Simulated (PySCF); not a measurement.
# NH3: NMR shifts at several levels of theory, part 2 of 2

PySCF 2.14.0. Atoms count from 0. The steps go on from the part before.

## (8) Nuclear shieldings: LC-wPBE/STO-3G

Job settings and geometry (Å):

```
{"job": {"kind": "nmr", "xc": "LC-wPBE", "basis": "STO-3G", "pop": false}, "charge": 0, "multiplicity": 1}
N      0.005567     0.002694     0.269341
H      0.924501    -0.196064    -0.106804
H     -0.630350    -0.700539    -0.086466
H     -0.289484     0.898682    -0.098925
```

Method: GIAO LC-wPBE/STO-3G NMR shielding, non-relativistic, gas phase.

Standard output:

```text
coarse grid: 2928 points
cycle   1  E = -55.7375052693  dE = -7.132e-02  |g| = 2.765e-01  |ddm| = 2.093e+00
cycle   2  E = -55.7593837733  dE = -2.188e-02  |g| = 1.072e-01  |ddm| = 4.659e-01
cycle   3  E = -55.7627226755  dE = -3.339e-03  |g| = 6.589e-03  |ddm| = 1.321e-01
cycle   4  E = -55.7627464245  dE = -2.375e-05  |g| = 5.366e-04  |ddm| = 1.590e-02
cycle   5  E = -55.7627466844  dE = -2.599e-07  |g| = 1.479e-04  |ddm| = 2.220e-03
final grid: 27112 points
cycle   6  E = -55.7591556713  dE = -4.499e-06  |g| = 1.265e-03  |ddm| = 7.047e-03
cycle   7  E = -55.7591562494  dE = -5.781e-07  |g| = 5.345e-04  |ddm| = 2.777e-03
cycle   8  E = -55.7591563394  dE = -8.992e-08  |g| = 1.004e-04  |ddm| = 7.251e-04
cycle   9  E = -55.7591563484  dE = -9.058e-09  |g| = 3.733e-06  |ddm| = 5.154e-04
cycle  10  E = -55.7591563484  dE = -1.114e-11  |g| = 6.456e-08  |ddm| = 1.641e-05
converged SCF energy = -55.7591563484

GIAO shielding tensors (ppm)
atom      isotropic    diamagn.    paramagn.     s11        s22        s33       span
  0 N      298.095     309.687     -11.592    285.115    304.567    304.601     19.486
  1 H       33.004      30.482       2.522     26.734     29.590     42.688     15.954
  2 H       33.002      30.480       2.522     26.734     29.588     42.684     15.949
  3 H       33.003      30.480       2.523     26.735     29.589     42.685     15.950
```

It took 0.2 s on 1 thread, shared host.

Key values: δ N0 0.0, H1 0.08 ppm (means over like atoms).

## (9) Shielding tensors: HSE06/STO-3G

Job settings and geometry (Å):

```
{"job": {"kind": "nmr", "xc": "HSE06", "basis": "STO-3G", "pop": false}, "charge": 0, "multiplicity": 1}
N      0.005567     0.002694     0.269341
H      0.924501    -0.196064    -0.106804
H     -0.630350    -0.700539    -0.086466
H     -0.289484     0.898682    -0.098925
```

Method: GIAO HSE06/STO-3G NMR shielding, non-relativistic, gas phase.

Standard output:

```text
coarse grid: 2928 points
cycle   1  E = -55.6977941520  dE = -7.709e-03  |g| = 3.368e-01  |ddm| = 2.056e+00
cycle   2  E = -55.7143986325  dE = -1.660e-02  |g| = 2.523e-01  |ddm| = 7.227e-01
cycle   3  E = -55.7337171630  dE = -1.932e-02  |g| = 2.839e-03  |ddm| = 3.192e-01
cycle   4  E = -55.7337194043  dE = -2.241e-06  |g| = 1.618e-04  |ddm| = 3.617e-03
final grid: 27112 points
cycle   5  E = -55.7308010882  dE = -2.612e-06  |g| = 1.845e-03  |ddm| = 7.478e-03
cycle   6  E = -55.7308015292  dE = -4.410e-07  |g| = 1.421e-03  |ddm| = 4.259e-03
cycle   7  E = -55.7308021483  dE = -6.191e-07  |g| = 1.334e-05  |ddm| = 1.748e-03
cycle   8  E = -55.7308021483  dE = -7.937e-11  |g| = 2.828e-07  |ddm| = 4.035e-05
converged SCF energy = -55.7308021483

GIAO shielding tensors (ppm)
atom      isotropic    diamagn.    paramagn.     s11        s22        s33       span
  0 N      296.147     309.316     -13.169    283.264    302.572    302.604     19.340
  1 H       32.994      30.418       2.576     26.765     29.636     42.582     15.817
  2 H       32.992      30.416       2.576     26.765     29.634     42.578     15.813
  3 H       32.993      30.416       2.577     26.766     29.634     42.579     15.813
```

Run time: 0.3 s. Hardware: 1 thread, shared host.

In short: δ N0 0.0, H1 0.03 ppm (means over like atoms).

## (10) Shielding tensors: revPBE/STO-3G

Job settings and geometry (Å):

```
{"job": {"kind": "nmr", "xc": "revPBE", "basis": "STO-3G", "pop": false}, "charge": 0, "multiplicity": 1}
N      0.005567     0.002694     0.269341
H      0.924501    -0.196064    -0.106804
H     -0.630350    -0.700539    -0.086466
H     -0.289484     0.898682    -0.098925
```

With the program's defaults for keys left out, this is: GIAO revPBE/STO-3G NMR shielding, non-relativistic, gas phase.

Standard output:

```text
coarse grid: 2928 points
cycle   1  E = -55.7332634366  dE =  1.696e-02  |g| = 3.650e-01  |ddm| = 2.055e+00
cycle   2  E = -55.7345382669  dE = -1.275e-03  |g| = 3.663e-01  |ddm| = 8.923e-01
cycle   3  E = -55.7750896578  dE = -4.055e-02  |g| = 6.302e-03  |ddm| = 4.669e-01
cycle   4  E = -55.7751120599  dE = -2.240e-05  |g| = 1.024e-04  |ddm| = 2.096e-02
cycle   5  E = -55.7751120637  dE = -3.766e-09  |g| = 1.044e-05  |ddm| = 1.714e-04
final grid: 27112 points
cycle   6  E = -55.7707793615  dE = -2.029e-06  |g| = 4.521e-03  |ddm| = 1.247e-02
cycle   7  E = -55.7707791434  dE =  2.181e-07  |g| = 4.597e-03  |ddm| = 1.138e-02
cycle   8  E = -55.7707855044  dE = -6.361e-06  |g| = 8.703e-06  |ddm| = 5.777e-03
cycle   9  E = -55.7707855044  dE = -4.273e-11  |g| = 7.335e-07  |ddm| = 2.778e-05
converged SCF energy = -55.7707855044

GIAO shielding tensors (ppm)
atom      isotropic    diamagn.    paramagn.     s11        s22        s33       span
  0 N      289.205     308.913     -19.708    277.638    294.972    295.005     17.367
  1 H       33.102      30.476       2.626     27.008     30.027     42.273     15.265
  2 H       33.101      30.474       2.626     27.008     30.025     42.269     15.260
  3 H       33.101      30.475       2.626     27.009     30.025     42.270     15.261
```

It took 0.2 s on 1 thread, shared host.

In short: δ N0 0.0, H1 -0.06 ppm (means over like atoms).

## (11) NMR shieldings: OLYP/STO-3G

Job settings and geometry (Å):

```
{"job": {"kind": "nmr", "xc": "OLYP", "basis": "STO-3G", "pop": false}, "charge": 0, "multiplicity": 1}
N      0.005567     0.002694     0.269341
H      0.924501    -0.196064    -0.106804
H     -0.630350    -0.700539    -0.086466
H     -0.289484     0.898682    -0.098925
```

With the program's defaults for keys left out, this is: GIAO OLYP/STO-3G NMR shielding, non-relativistic, gas phase.

Standard output:

```text
coarse grid: 2928 points
cycle   1  E = -55.7430843548  dE =  1.582e-02  |g| = 3.650e-01  |ddm| = 2.052e+00
cycle   2  E = -55.7447721940  dE = -1.688e-03  |g| = 3.644e-01  |ddm| = 8.914e-01
cycle   3  E = -55.7849273715  dE = -4.016e-02  |g| = 6.162e-03  |ddm| = 4.652e-01
cycle   4  E = -55.7849487137  dE = -2.134e-05  |g| = 1.136e-04  |ddm| = 2.047e-02
cycle   5  E = -55.7849487182  dE = -4.502e-09  |g| = 1.094e-05  |ddm| = 1.872e-04
final grid: 27112 points
cycle   6  E = -55.7771160485  dE = -4.199e-06  |g| = 3.229e-03  |ddm| = 1.236e-02
cycle   7  E = -55.7771160157  dE =  3.277e-08  |g| = 3.241e-03  |ddm| = 8.074e-03
cycle   8  E = -55.7771191878  dE = -3.172e-06  |g| = 9.462e-06  |ddm| = 4.090e-03
cycle   9  E = -55.7771191878  dE = -4.822e-11  |g| = 6.770e-07  |ddm| = 2.990e-05
converged SCF energy = -55.7771191878

GIAO shielding tensors (ppm)
atom      isotropic    diamagn.    paramagn.     s11        s22        s33       span
  0 N      289.491     308.998     -19.508    277.935    295.252    295.285     17.350
  1 H       33.042      30.408       2.635     26.940     29.938     42.250     15.310
  2 H       33.041      30.406       2.635     26.940     29.936     42.245     15.305
  3 H       33.041      30.406       2.635     26.941     29.936     42.246     15.306
```

It took 0.2 s on 1 thread, shared host.

This run: δ N0 0.0, H1 -0.02 ppm (means over like atoms).

## (12) NMR shieldings: HCTH407/STO-3G

Job settings and geometry (Å):

```
{"job": {"kind": "nmr", "xc": "HCTH407", "basis": "STO-3G", "pop": false}, "charge": 0, "multiplicity": 1}
N      0.005567     0.002694     0.269341
H      0.924501    -0.196064    -0.106804
H     -0.630350    -0.700539    -0.086466
H     -0.289484     0.898682    -0.098925
```

With the program's defaults for keys left out, this is: GIAO HCTH407/STO-3G NMR shielding, non-relativistic, gas phase.

Standard output:

```text
coarse grid: 2928 points
cycle   1  E = -55.7752484320  dE =  1.370e-02  |g| = 3.710e-01  |ddm| = 2.051e+00
cycle   2  E = -55.7773743709  dE = -2.126e-03  |g| = 3.680e-01  |ddm| = 9.049e-01
cycle   3  E = -55.8184527274  dE = -4.108e-02  |g| = 5.826e-03  |ddm| = 4.704e-01
cycle   4  E = -55.8184725009  dE = -1.977e-05  |g| = 1.386e-04  |ddm| = 1.971e-02
cycle   5  E = -55.8184725066  dE = -5.768e-09  |g| = 8.730e-06  |ddm| = 1.913e-04
final grid: 27112 points
cycle   6  E = -55.8074844784  dE = -5.156e-06  |g| = 8.371e-04  |ddm| = 1.142e-02
cycle   7  E = -55.8074844823  dE = -3.850e-09  |g| = 8.255e-04  |ddm| = 2.035e-03
cycle   8  E = -55.8074846879  dE = -2.056e-07  |g| = 9.556e-06  |ddm| = 1.043e-03
cycle   9  E = -55.8074846879  dE = -4.141e-11  |g| = 7.822e-07  |ddm| = 2.610e-05
converged SCF energy = -55.8074846879

GIAO shielding tensors (ppm)
atom      isotropic    diamagn.    paramagn.     s11        s22        s33       span
  0 N      290.306     309.199     -18.893    278.364    296.261    296.292     17.928
  1 H       32.972      30.337       2.635     26.857     29.808     42.251     15.395
  2 H       32.970      30.335       2.635     26.857     29.807     42.247     15.390
  3 H       32.971      30.335       2.636     26.858     29.807     42.248     15.391
```

Wall time 0.2 s (1 thread, shared host).

This run: δ N0 0.0, H1 -0.01 ppm (means over like atoms).

## (13) Nuclear shieldings: wB97X/STO-3G

Job settings and geometry (Å):

```
{"job": {"kind": "nmr", "xc": "wB97X", "basis": "STO-3G", "pop": false}, "charge": 0, "multiplicity": 1}
N      0.005567     0.002694     0.269341
H      0.924501    -0.196064    -0.106804
H     -0.630350    -0.700539    -0.086466
H     -0.289484     0.898682    -0.098925
```

With the program's defaults for keys left out, this is: GIAO wB97X/STO-3G NMR shielding, non-relativistic, gas phase.

Standard output:

```text
coarse grid: 2928 points
cycle   1  E = -55.7578089633  dE = -6.455e-02  |g| = 2.754e-01  |ddm| = 2.087e+00
cycle   2  E = -55.7796209844  dE = -2.181e-02  |g| = 1.091e-01  |ddm| = 4.727e-01
cycle   3  E = -55.7831214972  dE = -3.501e-03  |g| = 6.329e-03  |ddm| = 1.360e-01
cycle   4  E = -55.7831433921  dE = -2.189e-05  |g| = 4.706e-04  |ddm| = 1.516e-02
cycle   5  E = -55.7831435920  dE = -1.998e-07  |g| = 1.182e-04  |ddm| = 1.992e-03
final grid: 27112 points
cycle   6  E = -55.7794997954  dE = -1.127e-05  |g| = 1.122e-03  |ddm| = 1.090e-02
cycle   7  E = -55.7795006681  dE = -8.727e-07  |g| = 3.958e-04  |ddm| = 3.550e-03
cycle   8  E = -55.7795007727  dE = -1.046e-07  |g| = 1.186e-04  |ddm| = 1.486e-03
cycle   9  E = -55.7795007796  dE = -6.891e-09  |g| = 9.575e-06  |ddm| = 3.275e-04
cycle  10  E = -55.7795007797  dE = -7.731e-11  |g| = 2.731e-07  |ddm| = 4.475e-05
converged SCF energy = -55.7795007797

GIAO shielding tensors (ppm)
atom      isotropic    diamagn.    paramagn.     s11        s22        s33       span
  0 N      296.760     309.241     -12.481    283.924    303.163    303.193     19.269
  1 H       33.075      30.516       2.559     26.843     29.722     42.660     15.816
  2 H       33.073      30.514       2.559     26.844     29.720     42.655     15.812
  3 H       33.074      30.515       2.559     26.844     29.720     42.657     15.812
```

It took 0.2 s on 1 thread, shared host.

This run: δ N0 0.0, H1 0.10 ppm (means over like atoms).

## (14) Side by side: NMR shifts

Isotropic shieldings (ppm), means over like atoms, with basis size and wall time:

| run | H1 | N0 | functions | time |
| --- | --- | --- | --- | --- |
| mPW1PW91/STO-3G | 32.99 | 295.7 | 8 | 0.2 s |
| WP04/STO-3G | 32.62 | 286.3 | 8 | 0.2 s |
| B97-2/STO-3G | 33.02 | 294.0 | 8 | 0.1 s |
| BHandHLYP/STO-3G | 33.01 | 299.9 | 8 | 0.1 s |
| CAM-B3LYP/STO-3G | 33.01 | 296.7 | 8 | 0.2 s |
| wB97X-D/STO-3G | 33.01 | 295.3 | 8 | 0.2 s |
| LC-wPBE/STO-3G | 33.00 | 298.1 | 8 | 0.2 s |
| HSE06/STO-3G | 32.99 | 296.1 | 8 | 0.3 s |
| revPBE/STO-3G | 33.10 | 289.2 | 8 | 0.2 s |
| OLYP/STO-3G | 33.04 | 289.5 | 8 | 0.2 s |
| HCTH407/STO-3G | 32.97 | 290.3 | 8 | 0.2 s |
| wB97X/STO-3G | 33.07 | 296.8 | 8 | 0.2 s |

## (15) What came out

What follows sums up all 2 parts.

```
                                                                quantity                                              value
¹H shifts against TMS (mPW1PW91/STO-3G, means over atoms taken as alike)                                           0.05 ppm
                                       shieldings of N (mPW1PW91/STO-3G)                                       N0 295.7 ppm
                                            range of the shielding of N0                                 286.3 to 299.9 ppm
                                           property runs in this session  12, of which 0 failed and 12 gave unsound results
```

What this shows: Single values in the summary come from the first run of each kind that ended normally (mPW1PW91/STO-3G), which need not be the best level. A minimal basis gives no usable values, so read them as a test of settings alone. At mPW1PW91/STO-3G: The largest span, 19 ppm, is at N0, where the paramagnetic term is -14 ppm. In ppm, N0 moves most: its shielding spreads over 13.6 ppm, from 286.3 (WP04/STO-3G) to 299.9 (BHandHLYP/STO-3G). 
